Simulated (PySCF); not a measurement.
Gas-phase reaction: 4 H3SiN(CH3)2 = Si(NH2)4 + 2 C4H8 (1-butene) + 3 SiH2 + 3 H2

Method: PySCF energies (xtb for GFN2) plus ideal-gas RRHO corrections (1 bar). † marks an energy on the PBE0/def2-TZVP geometry and frequencies; other levels use their own. MP2 and CCSD(T) freeze the core. All species are closed-shell singlets. Si(NH2)4: computed as isolated molecules; such fragments, hydroxides, amides, oligomers or adducts are transient or little studied in the gas. MP2 isn't extrapolated to the basis-set limit. CCSD(T) isn't extrapolated to the basis-set limit.

```json
[
 {"level": "CCSD(T)/def2-SVP†", "ΔH°(298 K), kJ": "602"},
 {"level": "GFN2-xTB", "ΔH°(298 K), kJ": "1117"},
 {"level": "HF/def2-TZVP†", "ΔH°(298 K), kJ": "…"},
 {"level": "M06-2X/def2-TZVP†", "ΔH°(298 K), kJ": "560"},
 {"level": "MP2/def2-SVP†", "ΔH°(298 K), kJ": "650"},
 {"level": "MP2/def2-TZVPP†", "ΔH°(298 K), kJ": "579"},
 {"level": "PBE/def2-SVP", "ΔH°(298 K), kJ": "…"},
 {"level": "PBE0/def2-SVP†", "ΔH°(298 K), kJ": "…"},
 {"level": "PBE0/def2-TZVP", "ΔH°(298 K), kJ": "604"},
 {"level": "LDA/def2-TZVP†", "ΔH°(298 K), kJ": "…"}
]
```

Task: Some entries are withheld; supply them.

Result: 
- HF/def2-TZVP†, ΔH°(298 K), kJ: 534
- PBE/def2-SVP, ΔH°(298 K), kJ: 655
- PBE0/def2-SVP†, ΔH°(298 K), kJ: 685
- LDA/def2-TZVP†, ΔH°(298 K), kJ: 724
